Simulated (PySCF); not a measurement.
Species: 1-chlorocyclopentene, C5H7Cl.
Bonds: Cl1–C2, C2–C3 (double), C3–C4, C4–C5, C5–C6, C2–C6. Hydrogens: H7 on C3; H8, H9 on C4; H10, H11 on C5; H12, H13 on C6.

The same species was optimised twice, with GFN2-xTB and with PBE0-D3(BJ)/def2-SVP (PySCF), and the same property calculations (PySCF, gas phase) were run on both structures.

```csv
coordinate,GFN2-xTB,PBE0-D3(BJ)/def2-SVP,change
C2=C3 (Å),1.323,1.336,+0.013
Cl1–C2 (Å),1.718,1.723,+0.005
C3–C4 (Å),1.500,1.502,+0.002
C4–C5 (Å),1.541,1.543,+0.002
C2–C6 (Å),1.500,1.501,+0.001
C5–C6 (Å),1.538,1.538,0.000
C2–C6–C5 (°),102.7,102.0,-0.7
Cl1–C2–C3 (°),126.5,125.9,-0.6
C2–C3–C4 (°),110.9,110.3,-0.6
Cl1–C2–C6 (°),120.1,120.5,+0.4
C3–C4–C5 (°),103.9,103.5,-0.4
C3–C2–C6 (°),113.4,113.5,+0.1
C4–C5–C6 (°),105.7,105.8,+0.1
```

Rotational constants: A = 7284, B = 1902, C = 1558 MHz (GFN2-xTB) against A = 7214, B = 1896, C = 1553 MHz (PBE0-D3(BJ)/def2-SVP). Atoms that the bonding makes alike are paired by their places after alignment.

On the GFN2-xTB structure: HOMO (eV) -6.89 [PBE0/pcSseg-1]; LUMO (eV) 0.33 [PBE0/pcSseg-1]; dipole (D) 1.90 [PBE0/pcSseg-1]; GIAO shielding of Cl1 (ppm) 757.9 [PBE0/pcSseg-1]; GIAO shielding of C2 (ppm) 41.5 [PBE0/pcSseg-1]; GIAO shielding of C3 (ppm) 53.3 [PBE0/pcSseg-1]; GIAO shielding of C4 (ppm) 151.3 [PBE0/pcSseg-1]; GIAO shielding of C5 (ppm) 162.0 [PBE0/pcSseg-1]; GIAO shielding of C6 (ppm) 145.1 [PBE0/pcSseg-1].

Problem. What do these properties become on the PBE0-D3(BJ)/def2-SVP structure?

Solution. 
| property | level | on GFN2-xTB | on PBE0-D3(BJ)/def2-SVP | change |
| --- | --- | --- | --- | --- |
| HOMO (eV) | PBE0/pcSseg-1 | -6.89 | -6.86 | +0.03 |
| LUMO (eV) | PBE0/pcSseg-1 | 0.33 | 0.23 | -0.10 |
| dipole (D) | PBE0/pcSseg-1 | 1.90 | 1.89 | -0.01 |
| energy, GFN2-xTB geometry as zero (kcal/mol) | PBE0/pcSseg-1 | 0.0 | -0.3 | -0.3 |
| GIAO shielding of Cl1 (ppm) | PBE0/pcSseg-1 | 757.9 | 750.1 | -7.8 |
| GIAO shielding of C2 (ppm) | PBE0/pcSseg-1 | 41.5 | 37.4 | -4.1 |
| GIAO shielding of C3 (ppm) | PBE0/pcSseg-1 | 53.3 | 50.0 | -3.3 |
| GIAO shielding of C4 (ppm) | PBE0/pcSseg-1 | 151.3 | 150.2 | -1.1 |
| GIAO shielding of C5 (ppm) | PBE0/pcSseg-1 | 162.0 | 159.0 | -3.0 |
| GIAO shielding of C6 (ppm) | PBE0/pcSseg-1 | 145.1 | 144.2 | -0.9 |

The heavy atoms differ by 0.016 Å rms after alignment (one structure mirrored). Among bonds between heavy atoms C2=C3 changes most (+0.013 Å). Changes are differences of the printed values. Neither structure is proved a minimum here.

Wall time of the runs with 13 atoms in the input: PBE0/pcSseg-1 NMR shielding (2 runs), 12 to 13 s each; PBE0-D3(BJ)/def2-SVP geometry optimisation, 22 s. They ran on one thread (processor not recorded). Each time covers all that its run computed.
